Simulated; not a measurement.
C4HFS, SMILES `FC1=C=C=CS1`. Charge 0, multiplicity 1. Geometry: relaxed with PBE0-D4/def2-TZVP.

```xyz
7

F    -0.492    1.683   -1.756
C    -0.166    0.687   -0.947
C     0.413   -0.501   -1.239
C     0.485   -1.047   -0.086
C     0.127   -0.666    1.139
S    -0.527    0.916    0.754
H     0.159   -1.072    2.135
```

(1) What is the dipole moment at PBE/def2-TZVPP? (Estimate.)

(2) And with r2SCAN, B3LYP, ωB97M-V? (Best estimate.)

(3) Give the Mulliken charges with PBE, ωB97M-V, r2SCAN in def2-TZVPP. (Best estimate.)

## Answers

(1) The program gave: 2.38 D, with components (-0.07, -0.62, 2.30) D in this frame, pointing from negative to positive charge.

(2) Computed: r2SCAN 2.55 D, B3LYP 2.64 D, ωB97M-V 2.71 D.

(3) The calculation gave: 
| atom | PBE | ωB97M-V | r2SCAN |
| --- | --- | --- | --- |
| F1 | -0.13 | -0.17 | -0.17 |
| C2 | 0.14 | 0.11 | 0.21 |
| C3 | -0.16 | -0.13 | -0.25 |
| C4 | 0.09 | 0.11 | 0.16 |
| C5 | -0.15 | -0.19 | -0.17 |
| S6 | 0.06 | 0.13 | 0.10 |
| H7 | 0.14 | 0.14 | 0.13 |

B3LYP here is the variant with VWN-RPA as its local correlation; programs differ in this.

Wall-clock times of runs on this molecule (7 atoms): PBE0-D4/def2-TZVPP single point, 4.4 s; B97M-V/def2-TZVPP single point, 12 s; PBE0-D4/def2-TZVP relaxation, 48 s; PBE0-D4/def2-TZVP vibrational analysis, 2.8 min. They ran on 2 threads of Arm Neoverse V1. The hosts were shared, so the times are rough. The program was a development build.
